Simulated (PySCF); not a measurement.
# Complexes of hydrogen sulfide

Gas-phase complexes of hydrogen sulfide, each in one structure from a short search with a few starts, optimised by PBE0-D3(BJ)/def2-SVPD or PBE0-D3(BJ)/def2-TZVPD; other ways of binding may lie lower. Energies in kcal/mol, CCSD(T) at its estimated basis limit, counterpoise-corrected (PySCF): interaction is complex less parts frozen as they stand in it. Contacts are written partner···hydrogen sulfide; electrostatic, Pauli and orbital are terms of the uncorrected MP2 energy, whose rest is dispersion or correlation. The CCSD(T) estimate is Hartree-Fock/aug-cc-pVQZ, plus the MP2 correlation part extrapolated as X⁻³ from aug-cc-pVTZ and aug-cc-pVQZ, plus CCSD(T) less MP2 in aug-cc-pVDZ; noble-gas cores are frozen. It isn't the exact limit.

Frequency runs check only 4 of the 7 structures; an imaginary mode is left, so that the point isn't a minimum, in the complex with ammonia (16i cm⁻¹).

Problem. Order these partners of hydrogen sulfide by interaction energy, strongest first: sulfur trioxide, sulfur difluoride, formic acid, phosphorus trifluoride, acetylene, hydrogen fluoride, ammonia.

Solution. sulfur trioxide (-9.7), formic acid (-5.6), hydrogen fluoride (-5.1), ammonia (-3.4), sulfur difluoride (-3.0), phosphorus trifluoride (-2.2), acetylene (-1.5).
| partner | contact | distance (Å) | interaction | electrostatic | Pauli | orbital |
| --- | --- | --- | --- | --- | --- | --- |
| sulfur trioxide | S···S | 2.68 | -9.7 | -27.6 | 45.1 | -22.6 |
| formic acid | H···S | 2.36 | -5.6 | -10.0 | 12.9 | -4.8 |
| hydrogen fluoride | H···S | 2.21 | -5.1 | -8.2 | 10.4 | -5.1 |
| ammonia | N···H | 2.12 | -3.4 | -8.0 | 10.7 | -3.6 |
| sulfur difluoride | S···S | 3.03 | -3.0 | -10.6 | 16.8 | -5.1 |
| phosphorus trifluoride | P···S | 3.37 | -2.2 | -6.2 | 8.8 | -2.1 |
| acetylene | C···H | 2.84 | -1.5 | -2.0 | 2.4 | -0.4 |

Time and hardware: 11 timed runs behind this (inputs of 5 to 8 atoms) took 27 s to 11 min of wall time each (median 3.4 min), on one thread of various AMD EPYC, Arm Neoverse and Intel Xeon processors. The hosts were shared, so the times are rough.
